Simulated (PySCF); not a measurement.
Match the calculated data to a structure.

All candidates are C5H7Cl.

- 13C NMR: chemical shifts (computed TMS as zero) by class: 145.4 (1 C), 133.6 (1 C), 41.8 (1 C), 35.6 (1 C), 24.9 (1 C) ppm [GIAO PBE0/pcSseg-1]
- 1H NMR: chemical shifts (computed TMS as zero) by class: 5.76 (1 H), 2.58 (2 H), 2.55 (2 H), 2.00 (2 H) ppm [GIAO PBE0/pcSseg-1]
- NMR, other nuclei: isotropic shieldings of nuclei other than C and H, by class: 758 (1 Cl) ppm [GIAO PBE0/pcSseg-1]
- Dipole: 1.90 D [PBE0/pcSseg-1]
- Rotational structure: rotational constants A, B, C: 7.284, 1.902, 1.558 GHz [GFN2-xTB]

The electronic properties come from PySCF, for the isolated species, density fitting. Levels stand in brackets. Geometry: GFN2-xTB, one conformer, isolated molecule. Each NMR value is the plain mean over a class of atoms that symmetry, rotation or inversion makes alike.

**Question.** Which candidate is it?
A. `C=C(C)/C=C/Cl`
B. `C=CC(=C)CCl`
C. `ClC[C@@H]1C=CC1`
D. `ClC1=CCCC1`

**Answer.** D. It is `ClC1=CCCC1`. Numbering: `[Cl:1][C:2]1=[CH:3][CH2:4][CH2:5][CH2:6]1`. Its formula, C5H7Cl, gives 2 degrees of unsaturation: 1 ring and 1 π bond in the structure found. 5 carbons fall into 5 classes; from least to most shielded: vinylic C–Cl carbon [C2] (145.4 ppm), alkene CH carbon [C3] (133.6 ppm), allylic carbon [C6] (41.8 ppm), allylic carbon [C4] (35.6 ppm), ring CH2 carbon [C5] (24.9 ppm). Hydrogen classes from least to most shielded: 1 H on an alkene CH carbon, C3 (5.76 ppm), 2 H on an allylic carbon, C4 (2.58 ppm), 2 H on an allylic carbon, C6 (2.55 ppm), 2 H on a ring CH2 carbon, C5 (2.00 ppm). The other shieldings belong to: 758 ppm, vinyl chlorine [Cl1]. By its constants the optimised geometry is an asymmetric top.

The others, at the same levels:
- `C=C(C)/C=C/Cl` fails: its computed 13C shifts are 147.3 (1 C), 144.1 (1 C), 132.2 (1 C), 125.2 (1 C), 20.7 (1 C) ppm, 1H shifts are 6.74 (1 H), 6.18 (1 H), 5.35 (1 H), 5.27 (1 H), 1.90 (3 H) ppm and rotational constant A is 8.328 GHz (against 7.284 GHz).
- `C=CC(=C)CCl` fails: its computed 13C shifts are 152.1 (1 C), 142.9 (1 C), 128.3 (1 C), 125.0 (1 C), 49.9 (1 C) ppm, 1H shifts are 6.54 (1 H), 5.83 (1 H), 5.72 (1 H), 5.64 (1 H), 5.46 (1 H), 4.25 (2 H) ppm and rotational constant A is 3.720 GHz (against 7.284 GHz).
- `ClC[C@@H]1C=CC1` fails: its computed 13C shifts are 148.5 (1 C), 145.9 (1 C), 54.8 (1 C), 48.5 (1 C), 38.8 (1 C) ppm, 1H shifts are 6.52 (1 H), 6.21 (1 H), 3.90 (1 H), 3.22 (1 H), 3.02 (1 H), 2.86 (1 H), 2.29 (1 H) ppm and rotational constant A is 8.644 GHz (against 7.284 GHz).

Each candidate is one conformer, not necessarily the lowest. Dipoles, sizes and rotational constants follow the conformer. The torsions of the flexible species, by atom-mapped SMILES:
- `[CH2:1]=[C:2]([CH3:3])/[CH:4]=[CH:5]/[Cl:6]`: C1–C2–C4–C5 180°
- `[CH2:1]=[CH:2][C:3](=[CH2:4])[CH2:5][Cl:6]`: C1–C2–C3–C4 -177°, C2–C3–C5–Cl6 -73°
- `[Cl:1][CH2:2][C@@H:3]1[CH:4]=[CH:5][CH2:6]1`: Cl1–C2–C3–C4 170°

The conformers of `ClC1=CCCC1` aren't listed.

Timing: 6 timed runs behind this (inputs of 13 atoms) took 10 to 25 s of wall time each (median 15 s), on one thread (processor not recorded).
